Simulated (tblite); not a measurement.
Input of a run (GFN2-xTB geometry optimisation, gas phase (tblite 0.8.0)), started from a force field or distance geometry:
```
{"job": {"kind": "relax", "xc": "GFN2-xTB", "basis": "xTB"}, "charge": 0, "multiplicity": 2}
C      2.100900     0.263300     0.088400
O      0.894100     0.688500    -0.419400
C     -0.242900    -0.043500    -0.142600
C     -0.313700    -1.374000    -0.167200
C     -1.460900     0.816800     0.083700
H      2.922300     0.866700    -0.230000
H      2.095600    -0.461500     0.874000
H     -1.238900    -1.900500     0.029100
H      0.564700    -1.992000    -0.371800
H     -1.319000     1.449500     0.962700
H     -2.368800     0.222500     0.231700
H     -1.632000     1.463500    -0.788100
```

Output (eV, eV/Å):
```
step      E/eV     max force
  0    -437.75833    1.195
  1    -437.78919    0.582
  2    -437.80366    0.486
  3    -437.81541    0.365
  4    -437.82124    0.286
  5    -437.82777    0.228
  6    -437.83182    0.162
  7    -437.83428    0.167
  8    -437.83775    0.156
  9    -437.84156    0.186
 10    -437.84479    0.157
 11    -437.84711    0.168
 12    -437.84962    0.175
 13    -437.85367    0.199
 14    -437.85909    0.257
 15    -437.86370    0.194
 16    -437.86678    0.146
 17    -437.86923    0.137
 18    -437.87150    0.152
 19    -437.87383    0.124
 20    -437.87576    0.121
 21    -437.87749    0.128
 22    -437.87962    0.160
 23    -437.88249    0.190
 24    -437.88543    0.160
 25    -437.88734    0.130
 26    -437.88826    0.150
 27    -437.88963    0.160
 28    -437.89095    0.102
 29    -437.89235    0.075
 30    -437.89321    0.075
 31    -437.89412    0.078
 32    -437.89493    0.069
 33    -437.89555    0.080
 34    -437.89594    0.094
 35    -437.89652    0.075
 36    -437.89732    0.078
 37    -437.89957    0.084
 38    -437.90102    0.070
 39    -437.90199    0.080
 40    -437.90243    0.062
 41    -437.90286    0.054
 42    -437.90310    0.039
 43    -437.90329    0.056
 44    -437.90346    0.038
 45    -437.90361    0.031
 46    -437.90385    0.030
 47    -437.90405    0.031
 48    -437.90429    0.040
 49    -437.90447    0.037
 50    -437.90463    0.025
 51    -437.90475    0.023
 52    -437.90483    0.022
 53    -437.90490    0.019
 54    -437.90497    0.025
 55    -437.90502    0.024
 56    -437.90505    0.018
 57    -437.90506    0.013
 58    -437.90508    0.011
 59    -437.90511    0.011
 60    -437.90515    0.011
 61    -437.90518    0.013
 62    -437.90520    0.012
 63    -437.90521    0.011
 64    -437.90522    0.011
 65    -437.90524    0.013
 66    -437.90526    0.010
 67    -437.90526    0.007
```

Task: Summarise the run.

Result: The energy falls by 0.147 eV over 67 L-BFGS steps, the largest force on an atom goes from 1.20 to 0.007 eV/Å, and the atoms move by 0.327 Å rms after alignment. The bond that changes most is C1–O2 (ends: carbon bonded to O and 2 H; oxygen bonded to 2 C), which shortens by 0.038 Å. Bonds longer at the end by more than 0.005 Å: 1 of 11; shorter: 7. Among the angles that change most is C1–O2–C3, from 119.0° to 124.1°. Among the dihedrals that turn most is C1–O2–C3–C4, from -42° to -1°. The energy never rose by more than 1e-5 eV on the way. The first step brought 21 % of the lowering.

Task: What are the final bond lengths?

Result: C1–O2 1.339 Å, O2–C3 1.352 Å, C3=C4 1.339 Å, C3–C5 1.502 Å, C1–H6 1.070 Å, C1–H7 1.071 Å, C4–H8 1.072 Å, C4–H9 1.074 Å, C5–H10 1.089 Å, C5–H11 1.085 Å, C5–H12 1.089 Å. Numbering counts from 1 in the input's order; the species is `CC(=C)O[CH2]` [radical].

Its GFN2-xTB frequencies are all real (lowest 55 cm⁻¹). 2 starts were optimised and ended at 0.00 and 0.19 kcal/mol (GFN2-xTB); the lowest of these is shown.

One conformer stands for the species.

These are computed values.

Wall-clock times with 12 atoms in the input: GFN2-xTB harmonic vibrations run, 0.23 s; GFN2-xTB geometry optimisation, 0.27 s. They ran on one thread of AMD EPYC 7R43. The times give a sense of scale, and aren't a controlled comparison. The hosts were shared with other jobs, which can slow a run.
